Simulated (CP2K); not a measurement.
**PBE/TZV2P-MOLOPT-PBE-GTH (core potential) run of NO+ (nitrosonium)**

Aim: the energy change on altering one bond length of NO+ (nitrosonium) at PBE/TZV2P-MOLOPT-PBE-GTH (core potential), from 2 runs. 

The results are computed with CP2K 2026.2.

3 further runs of the same task are left out: 2 that didn't finish, 1 set aside as unsound or not needed.

### Step 1. The system as given

NO+ has 2 atoms, charge +1, and is taken as a singlet. As SMILES, `N#[O+]`. Geometry: the measured bond length.

Bond lengths: N1–O2 1.063 Å.

### Step 2. The energy at PBE/TZV2P-MOLOPT-PBE-GTH (core potential)

job.inp

```
&GLOBAL
  PROJECT job
  RUN_TYPE ENERGY
  PRINT_LEVEL MEDIUM
&END GLOBAL

&FORCE_EVAL
  METHOD QS
  &DFT
    BASIS_SET_FILE_NAME BASIS_MOLOPT_UZH
    POTENTIAL_FILE_NAME POTENTIAL_UZH
    CHARGE 1
    MULTIPLICITY 1
    &QS
      METHOD GPW
      EPS_DEFAULT 1.0E-10
    &END QS
    &MGRID
      CUTOFF 400
      REL_CUTOFF 50
      NGRIDS 4
    &END MGRID
    &POISSON
      PERIODIC NONE
      POISSON_SOLVER MULTIPOLE
    &END POISSON
    &SCF
      SCF_GUESS ATOMIC
      EPS_SCF 1.0E-06
      MAX_SCF 50
      &OT ON
        MINIMIZER DIIS
        PRECONDITIONER FULL_ALL
      &END OT
      &OUTER_SCF
        EPS_SCF 1.0E-06
        MAX_SCF 8
      &END OUTER_SCF
    &END SCF
    &XC
      &XC_FUNCTIONAL PBE
      &END XC_FUNCTIONAL
    &END XC
    &PRINT
      &MOMENTS
        PERIODIC F
        REFERENCE COM
        MAX_MOMENT 1
      &END MOMENTS
      &MO_CUBES
        NLUMO 1
        NHOMO -1
        WRITE_CUBE F
      &END MO_CUBES
      &HIRSHFELD OFF
      &END HIRSHFELD
    &END PRINT
  &END DFT
  &SUBSYS
    &CELL
      ABC [angstrom] 7 7 8.1
      PERIODIC NONE
    &END CELL
    &COORD
      N      3.500000     3.500000     3.518390
      O      3.500000     3.500000     4.581610
    &END COORD
    &KIND N
      BASIS_SET TZV2P-MOLOPT-PBE-GTH-q5
      POTENTIAL GTH-PBE-q5
    &END KIND
    &KIND O
      BASIS_SET TZV2P-MOLOPT-PBE-GTH-q6
      POTENTIAL GTH-PBE-q6
    &END KIND
  &END SUBSYS
&END FORCE_EVAL
```

Command:

```bash
$ OMP_NUM_THREADS=1 cp2k.psmp -i job.inp > job.out 2>&1
```

Output:

```text
CP2K| version string:                                       CP2K version 2026.2
[...]
 GLOBAL| Method name                                                        CP2K
[...]
 GLOBAL| Run type                                                         ENERGY
[...]
 DFT| Spin restricted Kohn-Sham (RKS) calculation                            RKS
 DFT| Multiplicity                                                             1
[...]
 DFT| Charge                                                                   1
[...]
 FUNCTIONAL| PBE:
 QS| Method:                                                                 GPW
[...]
 QS| Density cutoff [a.u.]:                                                200.0
[...]
 QS| Relative density cutoff [a.u.]:                                        25.0
[...]
                             - Atoms:                                          2
[...]
                             - Spherical basis functions:                     58
[...]
 Number of electrons:                                                         10
[...]
     1 OT DIIS     0.15E+00    0.4     0.37033791       -22.5470175837 -2.25E+01
[...]
    41 OT DIIS     0.15E+00    0.4     0.00000089       -25.5265238113 -3.64E-11
  *** SCF run converged in    41 steps ***
[...]
  Overlap energy of the core charge distribution:               0.00000121754071
  Self energy of the core charge distribution:                -66.38917898016358
  Core Hamiltonian energy:                                     18.25236058571849
  Hartree energy:                                              28.12430823967378
  Exchange-correlation energy:                                 -5.51401487405695
  Total energy:                                               -25.52652381128754
[...]
                     Mulliken Population Analysis
 #  Atom  Element  Kind  Atomic population                           Net charge
       1     N        1          4.343998                              0.656002
       2     O        2          5.656002                              0.343998
 # Total charge                             10.000000                  1.000000
[...]
  Dipole moment [Debye]
    X= -0.1517593E-04 Y=  0.1412979E-04 Z= -0.3299073E+00  Total=      0.3299073
[...]
 WARNING : did not converge in ot_eigensolver
 number of iterations          299  exceeded maximum
 current gradient / target gradient   1.1418992838570005E-004  /    1.0000000000000001E-005
[...]
 HOMO - LUMO gap [eV] :    8.566003
 ENERGY| Total FORCE_EVAL ( QS ) energy [hartree]            -25.526523811287539
[...]
```

Wall time 18 s (1 thread of Arm Neoverse V2, shared host); peak memory 0.42 GiB.

### Step 3. The distorted shape, same level

molecule.inp

```
&GLOBAL
  PROJECT_NAME molecule
  RUN_TYPE ENERGY
  PRINT_LEVEL MEDIUM
&END GLOBAL

&FORCE_EVAL
  METHOD QUICKSTEP
  &DFT
    BASIS_SET_FILE_NAME BASIS_MOLOPT_UZH
    POTENTIAL_FILE_NAME POTENTIAL_UZH
    CHARGE 1
    MULTIPLICITY 1
    &QS
      METHOD GPW
      EPS_DEFAULT 1.0E-10
    &END QS
    &MGRID
      CUTOFF 400
      REL_CUTOFF 50
      NGRIDS 4
    &END MGRID
    &POISSON
      PERIODIC NONE
      POISSON_SOLVER MULTIPOLE
    &END POISSON
    &SCF
      SCF_GUESS ATOMIC
      EPS_SCF 1.0E-06
      MAX_SCF 40
      &OT ON
        MINIMIZER CG
        PRECONDITIONER FULL_SINGLE_INVERSE
      &END OT
      &OUTER_SCF
        EPS_SCF 1.0E-06
        MAX_SCF 10
      &END OUTER_SCF
    &END SCF
    &XC
      &XC_FUNCTIONAL PBE
      &END XC_FUNCTIONAL
    &END XC
    &PRINT
      &MOMENTS
        PERIODIC F
        REFERENCE COM
        MAX_MOMENT 1
      &END MOMENTS
      &MO_CUBES
        NLUMO 3
        NHOMO -1
        WRITE_CUBE F
      &END MO_CUBES
      &HIRSHFELD OFF
      &END HIRSHFELD
    &END PRINT
  &END DFT
  &SUBSYS
    &CELL
      ABC [angstrom] 7 7 8.2
      PERIODIC NONE
    &END CELL
    &COORD
      SCALED T
      N    0.50000000   0.50000000   0.42544512
      O    0.50000000   0.50000000   0.57455488
    &END COORD
    &KIND N
      BASIS_SET TZV2P-MOLOPT-PBE-GTH-q5
      POTENTIAL GTH-PBE-q5
    &END KIND
    &KIND O
      BASIS_SET TZV2P-MOLOPT-PBE-GTH-q6
      POTENTIAL GTH-PBE-q6
    &END KIND
  &END SUBSYS
&END FORCE_EVAL
```

Command:

```bash
$ OMP_NUM_THREADS=1 cp2k.psmp -i molecule.inp -o molecule.out
```

Output:

```text
CP2K| version string:                                       CP2K version 2026.2
[...]
 GLOBAL| Method name                                                        CP2K
[...]
 GLOBAL| Run type                                                         ENERGY
[...]
 DFT| Spin restricted Kohn-Sham (RKS) calculation                            RKS
 DFT| Multiplicity                                                             1
[...]
 DFT| Charge                                                                   1
[...]
 FUNCTIONAL| PBE:
 QS| Method:                                                                 GPW
[...]
 QS| Density cutoff [a.u.]:                                                200.0
[...]
 QS| Relative density cutoff [a.u.]:                                        25.0
[...]
                             - Atoms:                                          2
[...]
                             - Spherical basis functions:                     58
[...]
 Number of electrons:                                                         10
[...]
     1 OT CG       0.80E-01    0.4     0.32431259       -23.0465663572 -2.30E+01
[...]
     5 OT CG       0.13E+00    0.4     0.00000060       -25.4870520583 -1.01E-10
  *** SCF run converged in     5 steps ***
[...]
  Overlap energy of the core charge distribution:               0.00000000896707
  Self energy of the core charge distribution:                -66.38917898016358
  Core Hamiltonian energy:                                     17.60431859435888
  Hartree energy:                                              28.64864234109730
  Exchange-correlation energy:                                 -5.35083402257220
  Total energy:                                               -25.48705205831252
[...]
                     Mulliken Population Analysis
 #  Atom  Element  Kind  Atomic population                           Net charge
       1     N        1          4.281443                              0.718557
       2     O        2          5.718557                              0.281443
 # Total charge                             10.000000                  1.000000
[...]
  Dipole moment [Debye]
    X= -0.1047731E-05 Y= -0.1048840E-05 Z= -0.6463552E+00  Total=      0.6463552
[...]
 HOMO - LUMO gap [eV] :    6.774009
 ENERGY| Total FORCE_EVAL ( QS ) energy [hartree]            -25.487052058312518
[...]
```

Wall time 30 s (1 thread of Arm Neoverse V2, shared host); peak memory 0.42 GiB.

### Step 4. Outcome

Level: PBE/TZV2P-MOLOPT-PBE-GTH (core potential).

| quantity | value |
| --- | --- |
| first shape: total energy | -25.52652 Eh |
| first shape: HOMO energy | -23.12 eV |
| first shape: LUMO energy | -14.56 eV |
| first shape: HOMO–LUMO gap | 8.57 eV |
| distorted shape: total energy | -25.48705 Eh |
| distorted shape: HOMO energy | -22.84 eV |
| distorted shape: LUMO energy | -16.07 eV |
| distorted shape: HOMO–LUMO gap | 6.77 eV |
| energy change with the N1–O2 bond stretched from 1.063 to 1.223 Å | 1.074 eV |

**Reading.** With the N1–O2 bond stretched from 1.063 to 1.223 Å the energy rises by 1.07 eV (104 kJ/mol). The first shape isn't relaxed at this level, so the change isn't measured from a minimum.
